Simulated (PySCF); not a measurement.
C2H6S, charge -1, doublet, at the geometry of the source list (a state made from the parent by changing its charge; the spin is typed, not shown lowest) (a gas-phase anion, which may not be bound at this level); PySCF with CASSCF(7,5)/6-31G*.

Input for PySCF:
```python
from pyscf import gto, scf, mcscf
import numpy

mol = gto.Mole()
mol.atom = '''
    C     1.29300000    0.41710000    0.22150000
    S     0.02680000    0.52700000   -1.07460000
    C    -1.29150000   -0.40520000   -0.24540000
    H     1.53740000   -0.62620000    0.40090000
    H     2.16600000    0.94740000   -0.14280000
    H     0.92390000    0.88610000    1.12960000
    H    -0.95150000   -1.41780000   -0.04640000
    H    -2.13930000   -0.42450000   -0.92220000
    H    -1.56480000    0.09620000    0.67950000
'''
mol.basis = '6-31g*'
mol.charge = -1
mol.spin = 1
mol.verbose = 4
mol.build()

mf = scf.ROHF(mol)
mf.kernel()
mc = mcscf.CASSCF(mf, 5, 7)
mc.fix_spin_(ss=0.75)
mc.kernel()
occ = numpy.linalg.eigvalsh(mc.fcisolver.make_rdm1(mc.ci, mc.ncas, mc.nelecas))[::-1]
ss = mc.fcisolver.spin_square(mc.ci, mc.ncas, mc.nelecas)[0]
print('natural occupations', occ.round(4), ' <S^2>', round(ss, 4))
```

The log (banner, timings and long lists left out):

```
PySCF version 2.14.0

[INPUT] verbose = 4
[INPUT] num. atoms = 9
[INPUT] num. electrons = 35
[INPUT] charge = -1
[INPUT] spin (= nelec alpha-beta = 2S) = 1
[INPUT] symmetry False subgroup None
[INPUT] Mole.unit = angstrom
[INPUT] Symbol           X                Y                Z      unit          X                Y                Z       unit  Magmom
[...]
nuclear repulsion = 110.892158845941
number of shells = 32
number of NR pGTOs = 129
number of NR cGTOs = 58
basis = 6-31g*
ecp = {}

******** <class 'pyscf.scf.rohf.ROHF'> ********
method = ROHF
initial guess = minao
damping factor = 0
level_shift factor = 0
DIIS = <class 'pyscf.scf.diis.CDIIS'>
diis_start_cycle = 1
diis_space = 8
diis_damp = 0
SCF conv_tol = 1e-09
SCF conv_tol_grad = None
SCF max_cycles = 50
direct_scf = True
direct_scf_tol = 1e-13
num. doubly occ = 17  num. singly occ = 1
Set gradient conv threshold to 3.16228e-05
init E= -476.912395879741
[...]
cycle= 1 E= -476.502797865959  delta_E= 0.41  |g|= 0.364  |ddm|= 4.16
[...]
cycle= 2 E= -476.550706723667  delta_E= -0.0479  |g|= 0.161  |ddm|=  1.5
[...]
cycle= 3 E= -476.561133613694  delta_E= -0.0104  |g|= 0.0379  |ddm|= 0.98
[...]
cycle= 4 E= -476.56222823179  delta_E= -0.00109  |g|= 0.00832  |ddm|= 0.253
[...]
cycle= 5 E= -476.562300622981  delta_E= -7.24e-05  |g|= 0.00284  |ddm|= 0.0723
[...]
cycle= 6 E= -476.562310540287  delta_E= -9.92e-06  |g|= 0.00104  |ddm|= 0.0368
[...]
cycle= 7 E= -476.56231127892  delta_E= -7.39e-07  |g|= 0.00021  |ddm|= 0.00809
[...]
cycle= 8 E= -476.562311318688  delta_E= -3.98e-08  |g|= 5.31e-05  |ddm|= 0.002
[...]
cycle= 9 E= -476.562311321101  delta_E= -2.41e-09  |g|= 1.13e-05  |ddm|= 0.000469
[...]
cycle= 10 E= -476.562311321232  delta_E= -1.31e-10  |g|= 2.41e-06  |ddm|= 0.000132
[...]
Extra cycle  E= -476.56231132124  delta_E= -8.41e-12  |g|= 1.32e-06  |ddm|= 2.81e-05
converged SCF energy = -476.56231132124

******** <class 'pyscf.mcscf.mc1step.CASSCF'> ********
CAS (4e+3e, 5o), ncore = 14, nvir = 39
max_cycle_macro = 50
max_cycle_micro = 4
conv_tol = 1e-07
conv_tol_grad = None
orbital rotation max_stepsize = 0.02
orbital rotation threshold for CI restart = 0.01
augmented hessian ah_max_cycle = 30
augmented hessian ah_conv_tol = 1e-12
augmented hessian ah_linear dependence = 1e-14
augmented hessian ah_level shift = 1e-08
augmented hessian ah_start_tol = 2.5
augmented hessian ah_start_cycle = 3
augmented hessian ah_grad_trust_region = 3
kf_trust_region = 3
kf_interval = 4
ci_response_space = 4
ci_grad_trust_region = 3
with_dep4 0
natorb = False
canonicalization = True
sorting_mo_energy = False
ao2mo_level = 2
internal_rotation = False
******** <class 'pyscf.fci.addons.SpinPenaltyFCISolver'> ********
max. cycles = 50
conv_tol = 1e-08
davidson only = True
linear dependence = 1e-12
level shift = 0.001
max iter space = 12
nroots = 1
pspace_size = 400
spin = None
CASCI E = -476.562792873153  S^2 = 0.7500000
Set conv_tol_grad to 0.000316228
macro iter   1 ( 21 JK    4 micro), CASSCF E = -476.566598519694  dE = -3.80564654e-03  S^2 = 0.7500000
               |grad[o]|=0.00219  |grad[c]|=0.0227  |ddm|=0.026  |maxRot[o]|= 0.25
macro iter   2 ( 21 JK    4 micro), CASSCF E = -476.574754043688  dE = -8.15552399e-03  S^2 = 0.7500000
               |grad[o]|=0.00891  |grad[c]|=0.0202  |ddm|=0.0109  |maxRot[o]|=0.308
macro iter   3 ( 21 JK    4 micro), CASSCF E = -476.578120383287  dE = -3.36633960e-03  S^2 = 0.7500000
               |grad[o]|=0.0118  |grad[c]|=0.0275  |ddm|=0.00629  |maxRot[o]|=0.266
macro iter   4 ( 21 JK    4 micro), CASSCF E = -476.578449217401  dE = -3.28834114e-04  S^2 = 0.7500000
               |grad[o]|=0.0086  |grad[c]|=0.0113  |ddm|=0.0022  |maxRot[o]|=0.0881
macro iter   5 (  7 JK    2 micro), CASSCF E = -476.578538518413  dE = -8.93010125e-05  S^2 = 0.7500000
               |grad[o]|=0.00408  |grad[c]|=0.00498  |ddm|=0.000606  |maxRot[o]|=0.0657
macro iter   6 ( 21 JK    4 micro), CASSCF E = -476.578551020435  dE = -1.25020214e-05  S^2 = 0.7500000
               |grad[o]|=0.0024  |grad[c]|=0.00414  |ddm|=0.000337  |maxRot[o]|=0.0304
macro iter   7 ( 21 JK    4 micro), CASSCF E = -476.578554826666  dE = -3.80623152e-06  S^2 = 0.7500000
               |grad[o]|=0.00243  |grad[c]|=0.00389  |ddm|=0.000362  |maxRot[o]|=0.0166
macro iter   8 ( 21 JK    4 micro), CASSCF E = -476.578554985798  dE = -1.59131730e-07  S^2 = 0.7500000
               |grad[o]|=0.00257  |grad[c]|=0.00381  |ddm|=0.000372  |maxRot[o]|=0.00905
macro iter   9 ( 21 JK    4 micro), CASSCF E = -476.578553665589  dE =  1.32020904e-06  S^2 = 0.7500000
               |grad[o]|=0.0027  |grad[c]|=0.00379  |ddm|=0.000367  |maxRot[o]|=0.0076
macro iter  10 ( 22 JK    4 micro), CASSCF E = -476.578557731036  dE = -4.06544689e-06  S^2 = 0.7500000
               |grad[o]|=0.0028  |grad[c]|=0.000863  |ddm|=6.37e-05  |maxRot[o]|=0.006
macro iter  11 ( 21 JK    4 micro), CASSCF E = -476.578561323413  dE = -3.59237748e-06  S^2 = 0.7500000
               |grad[o]|=0.00259  |grad[c]|=0.00164  |ddm|=5.99e-05  |maxRot[o]|=0.0034
macro iter  12 ( 21 JK    4 micro), CASSCF E = -476.578563062961  dE = -1.73954788e-06  S^2 = 0.7500000
               |grad[o]|=0.00238  |grad[c]|=0.00245  |ddm|=0.000146  |maxRot[o]|=0.00413
macro iter  13 ( 21 JK    4 micro), CASSCF E = -476.578562610134  dE =  4.52826612e-07  S^2 = 0.7500000
               |grad[o]|=0.00226  |grad[c]|=0.00304  |ddm|=0.000252  |maxRot[o]|=0.00434
macro iter  14 ( 21 JK    4 micro), CASSCF E = -476.578569740693  dE = -7.13055852e-06  S^2 = 0.7500000
               |grad[o]|=0.00226  |grad[c]|=0.000687  |ddm|=2.85e-05  |maxRot[o]|=0.00423
macro iter  15 ( 21 JK    4 micro), CASSCF E = -476.578570879086  dE = -1.13839343e-06  S^2 = 0.7500000
               |grad[o]|=0.00174  |grad[c]|=0.0015  |ddm|=3.94e-05  |maxRot[o]|=0.00124
macro iter  16 ( 21 JK    4 micro), CASSCF E = -476.578570635241  dE =  2.43845022e-07  S^2 = 0.7500000
               |grad[o]|=0.00163  |grad[c]|=0.00233  |ddm|=0.000145  |maxRot[o]|=0.00224
[...]
macro iter  22 ( 21 JK    4 micro), CASSCF E = -476.578582249416  dE =  2.06706147e-07  S^2 = 0.7500000
               |grad[o]|=0.00128  |grad[c]|=0.00216  |ddm|=0.000293  |maxRot[o]|=0.00265
macro iter  23 ( 21 JK    4 micro), CASSCF E = -476.578590097084  dE = -7.84766848e-06  S^2 = 0.7500000
               |grad[o]|=0.00127  |grad[c]|=0.00052  |ddm|=1.09e-05  |maxRot[o]|=0.0323
macro iter  24 ( 12 JK    3 micro), CASSCF E = -476.578591640654  dE = -1.54357014e-06  S^2 = 0.7500000
               |grad[o]|=0.00122  |grad[c]|=0.000142  |ddm|=2.13e-05  |maxRot[o]|=0.00449
macro iter  25 ( 21 JK    4 micro), CASSCF E = -476.578591313161  dE =  3.27493069e-07  S^2 = 0.7500000
               |grad[o]|=0.00117  |grad[c]|=0.00216  |ddm|=0.000401  |maxRot[o]|=0.00334
macro iter  26 ( 21 JK    4 micro), CASSCF E = -476.578601306872  dE = -9.99371082e-06  S^2 = 0.7500000
               |grad[o]|=0.00117  |grad[c]|=0.000511  |ddm|=1.47e-05  |maxRot[o]|=0.0322
macro iter  27 ( 12 JK    3 micro), CASSCF E = -476.578603082786  dE = -1.77591392e-06  S^2 = 0.7500000
               |grad[o]|=0.00112  |grad[c]|=0.000139  |ddm|=1.89e-05  |maxRot[o]|=0.00448
macro iter  28 ( 21 JK    4 micro), CASSCF E = -476.578602628794  dE =  4.53991902e-07  S^2 = 0.7500000
               |grad[o]|=0.00107  |grad[c]|=0.00216  |ddm|=0.000493  |maxRot[o]|=0.00369
macro iter  29 ( 21 JK    4 micro), CASSCF E = -476.578614631260  dE = -1.20024662e-05  S^2 = 0.7500000
               |grad[o]|=0.00108  |grad[c]|=0.000502  |ddm|=2.33e-05  |maxRot[o]|=0.0321
macro iter  30 ( 21 JK    4 micro), CASSCF E = -476.578615041345  dE = -4.10085136e-07  S^2 = 0.7500000
               |grad[o]|=0.00104  |grad[c]|=0.00126  |ddm|=0.000229  |maxRot[o]|=0.00212
macro iter  31 ( 21 JK    4 micro), CASSCF E = -476.578614454077  dE =  5.87268232e-07  S^2 = 0.7500000
               |grad[o]|=0.000956  |grad[c]|=0.00218  |ddm|=0.00056  |maxRot[o]|=0.00317
macro iter  32 ( 21 JK    4 micro), CASSCF E = -476.578628071973  dE = -1.36178954e-05  S^2 = 0.7500000
               |grad[o]|=0.00099  |grad[c]|=0.000493  |ddm|=3.23e-05  |maxRot[o]|=0.0321
macro iter  33 ( 21 JK    4 micro), CASSCF E = -476.578628362998  dE = -2.91025174e-07  S^2 = 0.7500000
               |grad[o]|=0.000945  |grad[c]|=0.00125  |ddm|=0.000264  |maxRot[o]|=0.00188
macro iter  34 ( 21 JK    4 micro), CASSCF E = -476.578627719351  dE =  6.43647070e-07  S^2 = 0.7500000
               |grad[o]|=0.000877  |grad[c]|=0.00219  |ddm|=0.000628  |maxRot[o]|=0.00262
macro iter  35 ( 17 JK    4 micro), CASSCF E = -476.578636087791  dE = -8.36844072e-06  S^2 = 0.7500000
               |grad[o]|=0.000928  |grad[c]|=0.000484  |ddm|=4.13e-05  |maxRot[o]|=0.0181
macro iter  36 ( 21 JK    4 micro), CASSCF E = -476.578636345810  dE = -2.58018474e-07  S^2 = 0.7500000
               |grad[o]|=0.000897  |grad[c]|=0.00125  |ddm|=0.00028  |maxRot[o]|=0.00141
macro iter  37 ( 21 JK    4 micro), CASSCF E = -476.578635711439  dE =  6.34370735e-07  S^2 = 0.7500000
               |grad[o]|=0.000837  |grad[c]|=0.0022  |ddm|=0.000665  |maxRot[o]|=0.00182
macro iter  38 ( 17 JK    4 micro), CASSCF E = -476.578644535322  dE = -8.82388235e-06  S^2 = 0.7500000
               |grad[o]|=0.000898  |grad[c]|=0.000479  |ddm|=4.68e-05  |maxRot[o]|=0.0181
macro iter  39 ( 21 JK    4 micro), CASSCF E = -476.578644781214  dE = -2.45892522e-07  S^2 = 0.7500000
               |grad[o]|=0.000868  |grad[c]|=0.00125  |ddm|=0.000297  |maxRot[o]|=0.00107
macro iter  40 ( 21 JK    4 micro), CASSCF E = -476.578644163983  dE =  6.17231422e-07  S^2 = 0.7500000
               |grad[o]|=0.000812  |grad[c]|=0.00222  |ddm|=0.000697  |maxRot[o]|=0.00141
macro iter  41 ( 17 JK    4 micro), CASSCF E = -476.578653413235  dE = -9.24925229e-06  S^2 = 0.7500000
               |grad[o]|=0.00088  |grad[c]|=0.000473  |ddm|=5.19e-05  |maxRot[o]|=0.0181
macro iter  42 ( 21 JK    4 micro), CASSCF E = -476.578653653307  dE = -2.40072495e-07  S^2 = 0.7500000
               |grad[o]|=0.000849  |grad[c]|=0.00124  |ddm|=0.000313  |maxRot[o]|=0.000871
macro iter  43 ( 21 JK    4 micro), CASSCF E = -476.578653056025  dE =  5.97282281e-07  S^2 = 0.7500000
               |grad[o]|=0.000797  |grad[c]|=0.00223  |ddm|=0.000724  |maxRot[o]|=0.00117
macro iter  44 ( 17 JK    4 micro), CASSCF E = -476.578662698558  dE = -9.64253320e-06  S^2 = 0.7500000
               |grad[o]|=0.000869  |grad[c]|=0.000468  |ddm|=5.66e-05  |maxRot[o]|=0.0181
macro iter  45 ( 21 JK    4 micro), CASSCF E = -476.578662936267  dE = -2.37708718e-07  S^2 = 0.7500000
               |grad[o]|=0.000838  |grad[c]|=0.00124  |ddm|=0.000326  |maxRot[o]|=0.000737
macro iter  46 ( 21 JK    4 micro), CASSCF E = -476.578662360618  dE =  5.75649494e-07  S^2 = 0.7500000
               |grad[o]|=0.000787  |grad[c]|=0.00224  |ddm|=0.000746  |maxRot[o]|=0.00117
macro iter  47 ( 16 JK    3 micro), CASSCF E = -476.578671257613  dE = -8.89699561e-06  S^2 = 0.7500000
               |grad[o]|=0.000861  |grad[c]|=0.000462  |ddm|=6.08e-05  |maxRot[o]|=0.0161
macro iter  48 ( 21 JK    4 micro), CASSCF E = -476.578671498204  dE = -2.40590907e-07  S^2 = 0.7500000
               |grad[o]|=0.000829  |grad[c]|=0.00124  |ddm|=0.000338  |maxRot[o]|=0.000603
macro iter  49 ( 21 JK    4 micro), CASSCF E = -476.578670946715  dE =  5.51488654e-07  S^2 = 0.7500000
               |grad[o]|=0.00078  |grad[c]|=0.00226  |ddm|=0.000764  |maxRot[o]|=0.00121
macro iter  50 ( 16 JK    3 micro), CASSCF E = -476.578680107182  dE = -9.16046645e-06  S^2 = 0.7500000
               |grad[o]|=0.000856  |grad[c]|=0.000457  |ddm|=6.44e-05  |maxRot[o]|=0.0161
1-step CASSCF not converged,  50 macro (993 JK 194 micro) steps
CASSCF canonicalization
Density matrix diagonal elements [1.98884294 1.98844221 1.99926799 1.00046534 0.02298152]
CASSCF energy = -476.578680107182
CASCI E = -476.578680107182  E(CI) = -9.18202201350908  S^2 = 0.7500000
natural occupations [1.9993 1.989  1.9885 1.0003 0.0229]  <S^2> 0.75
```

The run did not converge; its last values are not results.
